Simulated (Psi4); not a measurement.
# HF/STO-3G run of C2H6Si (SMILES CC[SiH])

What is the energy change on altering one bond length of C2H6Si at HF/STO-3G? 

Program for the calculation: Psi4 1.11.

### Step 1. Starting point

The species is C2H6Si (9 atoms), meant as a singlet with charge 0. SMILES: `CC[SiH]`. The coordinates come from a PBE0-D4/def2-TZVP relaxation. This is one conformer, not always the lowest.

Bond lengths: C1–C2 1.523 Å, C2–Si3 1.891 Å, C1–H4 1.094 Å, C1–H5 1.093 Å, C1–H6 1.092 Å, C2–H7 1.095 Å, C2–H8 1.111 Å, Si3–H9 1.532 Å. Some angles: C1–C2–Si3 121.0°, C1–C2–H7 111.7°, C1–C2–H8 109.8°, Si3–C2–H7 110.3°, Si3–C2–H8 97.9°, C2–C1–H4 112.0°, C2–C1–H5 111.1°, C2–C1–H6 111.0°, C2–Si3–H9 94.7°, H7–C2–H8 104.1°.

### Step 2. The energy at HF/STO-3G

The input, calc.inp:

```
memory 2200 MB

molecule system {
  0 1
  C     -0.593600     0.495600    -0.562700
  C      0.423400    -0.563800    -0.158900
  Si     1.475100    -0.358700     1.398700
  H     -1.208900     0.173100    -1.407700
  H     -0.098000     1.423000    -0.860500
  H     -1.258400     0.736300     0.269500
  H      1.051000    -0.864800    -1.004300
  H     -0.103000    -1.497700     0.133400
  H      0.401100     0.410600     2.175300
  symmetry c1
}

set {
  basis STO-3G
  puream true
  e_convergence 1e-09
  d_convergence 1e-08
  scf_type pk
}

energy_value, wavefunction = energy("hf", return_wfn=True)
oeprop(wavefunction, "WIBERG_LOWDIN_INDICES", "MULLIKEN_CHARGES", "MAYER_INDICES", title="HF")
print_variables()
```

Command:

```sh
$ psi4 -i calc.inp -o calc.out -n 1
```

calc.out:

```text
Psi4 1.11 release

   => Loading Basis Set <=

    Name: STO-3G
    Role: ORBITAL
    Keyword: BASIS

         ---------------------------------------------------------
                                   SCF
                              RHF Reference
                        1 Threads,   2098 MiB Core
         ---------------------------------------------------------

  ==> Geometry <==

    Molecular point group: c1
    Full point group: C1

    Geometry (in Angstrom), charge = 0, multiplicity = 1:

       Center              X                  Y                   Z               Mass
    ------------   -----------------  -----------------  -----------------  -----------------
         C           -1.248513971108     0.676047200595    -1.075805912652    12.000000000000
         C           -0.231513971108    -0.383352799405    -0.672005912652    12.000000000000
         SI           0.820186028892    -0.178252799405     0.885594087348    27.976926534650
         H           -1.863813971108     0.353547200595    -1.920805912652     1.007825032230
         H           -0.752913971108     1.603447200595    -1.373605912652     1.007825032230
         H           -1.913313971108     0.916747200595    -0.243605912652     1.007825032230
         H            0.396086028892    -0.684352799405    -1.517405912652     1.007825032230
         H           -0.757913971108    -1.317252799405    -0.379705912652     1.007825032230
         H           -0.253813971108     0.591047200595     1.662194087348     1.007825032230

  Running in c1 symmetry.

  Rotational constants: A =      1.01408  B =      0.16833  C =      0.15381 [cm^-1]
  Rotational constants: A =  30401.27519  B =   5046.36018  C =   4611.11144 [MHz]
  Nuclear repulsion =   95.800476581944153

  Charge       = 0
  Multiplicity = 1
  Electrons    = 32
  Nalpha       = 16
  Nbeta        = 16

  ==> Algorithm <==

  SCF Algorithm Type is PK.
  DIIS enabled.
  MOM disabled.
  Fractional occupation disabled.
  Guess Type is SAD.
  Energy threshold   = 1.00e-09
  Density threshold  = 1.00e-08
  Integral threshold = 1.00e-12

  ==> Primary Basis <==

  Basis Set: STO-3G
    Blend: STO-3G
    Number of shells: 17
    Number of basis functions: 25
    Number of Cartesian functions: 25
    Spherical Harmonics?: true
    Max angular momentum: 1

  ==> Integral Setup <==

  Using in-core PK algorithm.
   Calculation information:
      Number of atoms:                   9
      Number of AO shells:              17
      Number of primitives:             51
      Number of atomic orbitals:        25
      Number of basis functions:        25

      Integral cutoff                 1.00e-12
      Number of threads:                 1

  Performing in-core PK
  Using 105950 doubles for integral storage.
  We computed 11164 shell quartets total.
  Whereas there are 11781 unique shell quartets.

  ==> DiskJK: Disk-Based J/K Matrices <==

    J tasked:                  Yes
    K tasked:                  Yes
    wK tasked:                  No
    Memory [MiB]:             1573
    Schwarz Cutoff:          1E-12

  Minimum eigenvalue in the overlap matrix is 2.1351340158E-01.
  Reciprocal condition number of the overlap matrix is 8.7118722390E-02.
    Using symmetric orthogonalization.

  ==> Pre-Iterations <==

  SCF Guess: Superposition of Atomic Densities via on-the-fly atomic UHF (no occupation information).

   -------------------------
    Irrep   Nso     Nmo
   -------------------------
     A         25      25
   -------------------------
    Total      25      25
   -------------------------

  ==> Iterations <==

                        Total Energy        Delta E     RMS |[F,P]|

   @RHF iter SAD:  -360.92549049424474   -3.60925e+02   0.00000e+00
   @RHF iter   1:  -363.83167858759435   -2.90619e+00   3.11443e-03 DIIS/ADIIS
   @RHF iter   2:  -363.83732144491995   -5.64286e-03   7.39162e-04 DIIS/ADIIS
   @RHF iter   3:  -363.83768819910381   -3.66754e-04   1.63534e-04 DIIS/ADIIS
   @RHF iter   4:  -363.83770394988392   -1.57508e-05   2.31500e-05 DIIS
   @RHF iter   5:  -363.83770433048562   -3.80602e-07   5.88907e-06 DIIS
   @RHF iter   6:  -363.83770436024560   -2.97600e-08   1.53061e-06 DIIS
   @RHF iter   7:  -363.83770436419024   -3.94465e-09   5.96392e-07 DIIS
   @RHF iter   8:  -363.83770436521286   -1.02261e-09   2.11150e-07 DIIS
   @RHF iter   9:  -363.83770436535298   -1.40119e-10   2.12730e-08 DIIS
   @RHF iter  10:  -363.83770436535349   -5.11591e-13   4.69853e-09 DIIS
  Energy and wave function converged.

  ==> Post-Iterations <==

    Orbital Energies [Eh]
    ---------------------

    Doubly Occupied:

       1A    -67.897756     2A    -11.024218     3A    -10.967823
       4A     -5.897675     5A     -3.915755     6A     -3.914521
       7A     -3.913363     8A     -0.962769     9A     -0.794326
      10A     -0.590921    11A     -0.552291    12A     -0.504705
      13A     -0.461971    14A     -0.440367    15A     -0.338354
      16A     -0.222018

    Virtual:

      17A      0.228602    18A      0.491281    19A      0.588063
      20A      0.653863    21A      0.700945    22A      0.742823
      23A      0.761871    24A      0.785409    25A      0.808587

    Final Occupation by Irrep:
              A
    DOCC [    16 ]
    NA   [    16 ]
    NB   [    16 ]

  @RHF Final Energy:  -363.83770436535349

   => Energetics <=

    Nuclear Repulsion Energy =             95.8004765819441531
    One-Electron Energy =                -694.4786947666653987
    Two-Electron Energy =                 234.8405138193677431
    Total Energy =                       -363.8377043653534884

Computation Completed

Properties will be evaluated at   0.000000,   0.000000,   0.000000 [a0]

Properties computed using the SCF density matrix

 Multipole Moments:

 ------------------------------------------------------------------------------------
     Multipole            Electronic (a.u.)      Nuclear  (a.u.)        Total (a.u.)
 ------------------------------------------------------------------------------------

 L = 1.  Multiply by 2.5417464519 to convert [e a0] to [Debye]
 Dipole X            :          4.9051875           -4.8060404            0.0991470
 Dipole Y            :         -1.4224368            1.3678035           -0.0546334
 Dipole Z            :          3.5561146           -3.5177048            0.0384099
 Magnitude           :                                                    0.1195418

 ------------------------------------------------------------------------------------

	total time  =          0 seconds =       0.00 minutes

Properties will be evaluated at   0.000000,   0.000000,   0.000000 [a0]

Properties computed using the HF density matrix

  Mulliken Charges: (a.u.)
   Center  Symbol    Alpha    Beta     Spin     Total
       1     C     3.08709  3.08709  0.00000 -0.17418
       2     C     3.15423  3.15423  0.00000 -0.30846
       3    SI     6.74498  6.74498  0.00000  0.51003
       4     H     0.47490  0.47490  0.00000  0.05020
       5     H     0.47751  0.47751  0.00000  0.04499
       6     H     0.47375  0.47375  0.00000  0.05250
       7     H     0.48393  0.48393  0.00000  0.03214
       8     H     0.48841  0.48841  0.00000  0.02318
       9     H     0.61519  0.61519  0.00000 -0.23039

   Total alpha = 16.00000, Total beta = 16.00000, Total charge = -0.00000

  Mayer Bond Indices:

  Irrep: 1 Size: 9 x 9

                 1                   2                   3                   4                   5

    1     0.00000000000000     1.00280819964749     0.01339005556122     0.98013207759866     0.98376275824997
    2     1.00280819964749     0.00000000000000     0.91514638061485     0.00259299487406     0.00219960838215
    3     0.01339005556122     0.91514638061485     0.00000000000000     0.00902510587391     0.00126053553721
    4     0.98013207759866     0.00259299487406     0.00902510587391     0.00000000000000     0.00179065164280
    5     0.98376275824997     0.00219960838215     0.00126053553721     0.00179065164280     0.00000000000000
    6     0.98237386302586     0.00227730551995     0.00084262603981     0.00179613743741     0.00155473175569
    7     0.00281379917174     0.97756001179138     0.00486004363351     0.00080605334964     0.00067415765264
    8     0.00139103094347     0.96329467247162     0.02478444888255     0.00128291392109     0.00672728708001
    9     0.00181268481368     0.00851009569313     0.93090216653896     0.00005409036234     0.00000658107599

                 6                   7                   8                   9

    1     0.98237386302586     0.00281379917174     0.00139103094347     0.00181268481368
    2     0.00227730551995     0.97756001179138     0.96329467247162     0.00851009569313
    3     0.00084262603981     0.00486004363351     0.02478444888255     0.93090216653896
    4     0.00179613743741     0.00080605334964     0.00128291392109     0.00005409036234
    5     0.00155473175569     0.00067415765264     0.00672728708001     0.00000658107599
    6     0.00000000000000     0.00659900118163     0.00080268694607     0.00099787833820
    7     0.00659900118163     0.00000000000000     0.00109791739766     0.00455624700567
    8     0.00080268694607     0.00109791739766     0.00000000000000     0.00008164457518
    9     0.00099787833820     0.00455624700567     0.00008164457518     0.00000000000000

  Atomic Valences:

 #  #
 Irrep: 1
      1:    3.968484469012087
      2:    3.874389268994626
      3:    1.900211362682012
      4:    0.997480025059900
      5:    0.997976311376456
      6:    0.997244230244618
      7:    0.998967231183875
      8:    0.999462602217663
      9:    0.946921388403141

  Wiberg Bond Indices using Orthogonal Lowdin Orbitals:

  Irrep: 1 Size: 9 x 9

                 1                   2                   3                   4                   5

    1     0.00000000000000     1.01862857446620     0.00943062558486     0.98747944733408     0.98985382948284
    2     1.01862857446620     0.00000000000000     0.95297921041590     0.00076774424361     0.00028133620651
    3     0.00943062558486     0.95297921041590     0.00000000000000     0.00924926740093     0.00112959057743
    4     0.98747944733408     0.00076774424361     0.00924926740093     0.00000000000000     0.00014139869354
    5     0.98985382948284     0.00028133620651     0.00112959057743     0.00014139869354     0.00000000000000
    6     0.98929139694812     0.00024132021626     0.00080252551716     0.00013860015209     0.00022744543129
    7     0.00005717601552     0.98357388413814     0.00292014684647     0.00066583440619     0.00058607027783
    8     0.00006114802451     0.96235282292280     0.02785463170463     0.00107749149789     0.00747122310690
    9     0.00226632361508     0.00548039144435     0.93742424826696     0.00004301699581     0.00000105494766

                 6                   7                   8                   9

    1     0.98929139694812     0.00005717601552     0.00006114802451     0.00226632361508
    2     0.00024132021626     0.98357388413814     0.96235282292280     0.00548039144435
    3     0.00080252551716     0.00292014684647     0.02785463170463     0.93742424826696
    4     0.00013860015209     0.00066583440619     0.00107749149789     0.00004301699581
    5     0.00022744543129     0.00058607027783     0.00747122310690     0.00000105494766
    6     0.00000000000000     0.00716088008903     0.00067628246520     0.00090899627524
    7     0.00716088008903     0.00000000000000     0.00036081307715     0.00461116270439
    8     0.00067628246520     0.00036081307715     0.00000000000000     0.00010486492073
    9     0.00090899627524     0.00461116270439     0.00010486492073     0.00000000000000

  Atomic Valences:

 #  #
 Irrep: 1
      1:    3.997068521471209
      2:    3.924305284053764
      3:    1.941790246314345
      4:    0.999562800724135
      5:    0.999691948724002
      6:    0.999447447094394
      7:    0.999935967554728
      8:    0.999959277719804
      9:    0.950840059170218

  Variable Map:
  ----------------------------------------------------------------------------
  "CURRENT ENERGY"           =>    -363.837704365353
  "CURRENT REFERENCE ENERGY" =>    -363.837704365353
  "DD SOLVATION ENERGY"      =>       0.000000000000
  "HF KINETIC ENERGY"        =>     359.640473571785
  "HF POTENTIAL ENERGY"      =>    -723.478177937139
  "HF TOTAL ENERGY"          =>    -363.837704365353
  "HF VIRIAL RATIO"          =>       2.011670629704
  "NUCLEAR REPULSION ENERGY" =>      95.800476581944
  "ONE-ELECTRON ENERGY"      =>    -694.478694766665
  "PCM POLARIZATION ENERGY"  =>       0.000000000000
  "PE ENERGY"                =>       0.000000000000
  "SCF ITERATION ENERGY"     =>    -363.837704365353
  "SCF ITERATIONS"           =>      10.000000000000
  "SCF TOTAL ENERGY"         =>    -363.837704365353
  "TWO-ELECTRON ENERGY"      =>     234.840513819368

  Array Variable Map:
  ----------------------------------------------------------------------------
  "CURRENT DIPOLE"           =>       0.099147010511 ... 0.038409856261 1 by 3
  "SCF DIPOLE"               =>       0.099147010511 ... 0.038409856261 1 by 3
  "SCF TOTAL ENERGIES"       =>    -360.925490494245 ... -363.837704365353 1 by 11

    Psi4 run time: 0:00:00.55
```

Run time: 1.3 s. Hardware: 1 thread of Intel Xeon 6975P-C (Granite Rapids), shared host; peak memory 0.18 GiB.

(Part 1 of 2 ends here.)
